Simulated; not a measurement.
in.yaml

```yaml
crystal:
  periodic: [false, false, false]
  atoms:
    - {symbol: Al, position_ang: [0.000000, -0.193934, 1.685466]}
    - {symbol: C, position_ang: [0.000000, 0.906488, 0.037552]}
    - {symbol: Cl, position_ang: [0.000000, -0.214382, -1.285968]}
    - {symbol: H, position_ang: [0.000000, 1.930244, -0.333401]}
basis:
  gaussian: {orbitals: STO-3G}
total_charge: 1
correlation: {method: sc_nevpt2, electrons: outside_noble_gas, active_space: {window: {electrons: 20, orbitals: 14}}}
accuracy: high
scf: {lower_state_search: off}
```

```sh
$ dft run in.yaml --threads 1 --pin off --events-out ev --progress --plain --max-ram 2393MiB
```

**Question.** How does this run end?

**Answer.** Converged. The settings were drawn as a stress test.
```
these checks for a lower state are left out or cut short: stability, starts, cluster_reference, orbital_swaps, neighbouring_geometries, increment
431 factors; integrals over basis functions are off by at most 1.1e-8 eV
mean field evaluation 1: about -19889.3714 eV, gradient 2.9e1 eV
mean field evaluation 2: about -19889.4509 eV, gradient 2.9e1 eV
mean field evaluation 4: about -19895.9798 eV, gradient 2.5e1 eV
mean field evaluation 8: about -19899.2806 eV, gradient 1.3e-1 eV
mean field evaluation 16: about -19899.2713 eV, gradient 1.9e-8 eV
mean field -19899.27128376 eV, -731.2847314675 hartree, gradient 1.9e-8 eV, S^2 0.000000; 0 other end points of the search recorded, 0 dependent functions left out
reference -19899.27128376 eV, -731.2847314675 hartree; 18, 18 occupied and 6, 6 virtual orbitals, 431 factors
state -19901.74310766 eV, -731.3755693207 hartree
state -19901.74310766 eV, -731.3755693207 hartree; corrected -19902.38749910 eV, -731.3992502692 hartree
WARN: 1 active orbitals are nearly empty or full. The corrections depend on them more than the energy does, and are more stable in an active space without them
Total energy: -19902.38749910 eV, -731.3992502692 hartree
Checks for a lower state left out: stability, starts, cluster_reference, orbital_swaps, neighbouring_geometries, increment
```

Run time: the calculation behind this (4 atoms in its input) took 63 s (wall time) on one thread of Arm Neoverse V1. The host was shared, and the program was a development build.
